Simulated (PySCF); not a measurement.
One of the candidates below gave these computed data.

All candidates are C8H11N.

| technique | computed result |
| --- | --- |
| Rotational structure | rotational constants A, B, C: 3.079, 1.465, 1.361 GHz [GFN2-xTB] |
| NMR, other nuclei | isotropic shieldings of nuclei other than C and H, by class: 178 (1 N) ppm [GIAO PBE0/pcSseg-1] |
| 1H NMR | chemical shifts (computed TMS as zero) by class: 3.51 (1 H), 3.44 (1 H), 2.79 (1 H), 2.55 (1 H), 2.13 (1 H), 1.49 (1 H), 1.47 (1 H), 1.38 (1 H), 1.26 (1 H), 1.08 (1 H), 0.55 (1 H) ppm [GIAO PBE0/pcSseg-1] |
| 13C NMR | chemical shifts (computed TMS as zero) by class: 93.0 (1 C), 76.1 (1 C), 63.6 (1 C), 60.2 (1 C), 42.4 (1 C), 34.7 (1 C), 33.2 (1 C), 29.4 (1 C) ppm [GIAO PBE0/pcSseg-1] |
| Dipole | 1.30 D [PBE0/pcSseg-1] |

Electronic properties: PySCF, gas phase, density fitting. Levels stand in brackets. Geometry: GFN2-xTB; no solvent, vibrations or thermal averaging. NMR classes are plain means over equivalent atoms (diastereotopic ones count apart unless rotation or inversion swaps them), as if these changed places fast.

**Question.** Which candidate is it?
A. `CN(C)c1ccccc1`
B. `CNCc1ccccc1`
C. `C[C@@H]1C[C@H]2C[C@@H]1[C@@H]2C#N`
D. `C=N[C@@]12C=C[C@@H](CC1)C2`
E. `C#C[C@@H]1C[C@@H]2CC[C@H]1N2`

**Answer.** E. It is `C#C[C@@H]1C[C@@H]2CC[C@H]1N2`. Numbering: `[CH:1]#[C:2][C@@H:3]1[CH2:4][C@@H:5]2[CH2:6][CH2:7][C@H:8]1[NH:9]2`. Its formula, C8H11N, gives 4 degrees of unsaturation: 2 rings and 2 π bonds in the structure found. 8 carbons fall into 8 classes; from least to most shielded: alkyne carbon [C2] (93.0 ppm), terminal alkyne carbon [C1] (76.1 ppm), ring sp3 carbon bound to nitrogen [C8] (63.6 ppm), ring sp3 carbon bound to nitrogen [C5] (60.2 ppm), ring CH2 carbon [C4] (42.4 ppm), ring CH2 carbon [C6] (34.7 ppm), propargylic carbon [C3] (33.2 ppm), ring CH2 carbon [C7] (29.4 ppm). Hydrogen classes from least to most shielded: 1 H on an sp3 carbon bound to nitrogen, C8 (3.51 ppm), 1 H on an sp3 carbon bound to nitrogen, C5 (3.44 ppm), 1 H on a propargylic carbon, C3 (2.79 ppm), 1 H on a ring CH2 carbon, C7 (2.55 ppm), 1 H on a ring CH2 carbon, C4 (2.13 ppm), 1 H on a terminal alkyne carbon, C1 (1.49 ppm), 1 H on a ring CH2 carbon, C6 (1.47 ppm), 1 H on a ring CH2 carbon, C6 (1.38 ppm), 1 H on a ring CH2 carbon, C7 (1.26 ppm), 1 H on a ring CH2 carbon, C4 (1.08 ppm), 1 H on a secondary amine nitrogen, N9 (0.55 ppm). The other shieldings belong to: 178 ppm, secondary amine nitrogen [N9]. The optimised geometry has point group C1 and is an asymmetric top.

The others, at the same levels:
- `C=N[C@@]12C=C[C@@H](CC1)C2` fails: its computed 13C shifts are 157.2 (1 C), 146.2 (1 C), 146.0 (1 C), 81.8 (1 C), 63.4 (1 C), 46.4 (1 C), 36.2 (1 C), 30.3 (1 C) ppm, 1H shifts are 8.18 (1 H), 7.64 (1 H), 6.53 (1 H), 6.24 (1 H), 2.81 (1 H), 2.43 (1 H), 2.13 (1 H), 1.66 (1 H), 1.54 (1 H), 1.28 (1 H), 1.19 (1 H) ppm and rotational constant A is 3.297 GHz (against 3.079 GHz).
- `C[C@@H]1C[C@H]2C[C@@H]1[C@@H]2C#N` fails: its computed 13C shifts are 126.8 (1 C), 52.3 (1 C), 47.2 (1 C), 41.3 (1 C), 37.6 (1 C), 37.1 (1 C), 33.3 (1 C), 20.6 (1 C) ppm, 1H shifts are 2.62 (1 H), 2.57 (1 H), 2.33 (1 H), 2.15 (1 H), 2.04 (1 H), 1.95 (1 H), 1.13 (1 H), 1.12 (3 H), 1.09 (1 H) ppm and rotational constant A is 3.295 GHz (against 3.079 GHz).
- `CN(C)c1ccccc1` fails: it has 5 carbon classes against 8; its computed 13C shifts are 153.0 (1 C), 134.8 (2 C), 121.1 (1 C), 114.9 (2 C), 42.6 (2 C) ppm, 1H shifts are 7.52 (2 H), 6.97 (1 H), 6.69 (2 H), 3.05 (6 H) ppm and rotational constant A is 3.550 GHz (against 3.079 GHz).
- `CNCc1ccccc1` fails: it has 6 carbon classes against 8; its computed 13C shifts are 147.0 (1 C), 135.4 (2 C), 133.6 (2 C), 132.7 (1 C), 63.1 (1 C), 40.7 (1 C) ppm, 1H shifts are 7.72 (2 H), 7.60 (2 H), 7.54 (1 H), 3.68 (2 H), 2.76 (3 H), -0.06 (1 H) ppm and rotational constant A is 4.509 GHz (against 3.079 GHz).

Each candidate is one conformer, not necessarily the lowest. The conformers computed, where there is a choice (atom-mapped SMILES and torsion angles):
- `[CH3:1][N:2]([CH3:3])[c:4]1[cH:5][cH:6][cH:7][cH:8][cH:9]1`: C1–N2–C4–C5 14°
- `[CH3:1][NH:2][CH2:3][c:4]1[cH:5][cH:6][cH:7][cH:8][cH:9]1`: C1–N2–C3–C4 176°, N2–C3–C4–C5 64°

The conformers of `C#C[C@@H]1C[C@@H]2CC[C@H]1N2`, `C=N[C@@]12C=C[C@@H](CC1)C2` and `C[C@@H]1C[C@H]2C[C@@H]1[C@@H]2C#N` aren't listed.

Timing: 5 timed runs behind this (PBE0/pcSseg-1 NMR shielding; inputs of 20 atoms) took 32 to 54 s of wall time each (median 38 s), on one thread (processor not recorded).
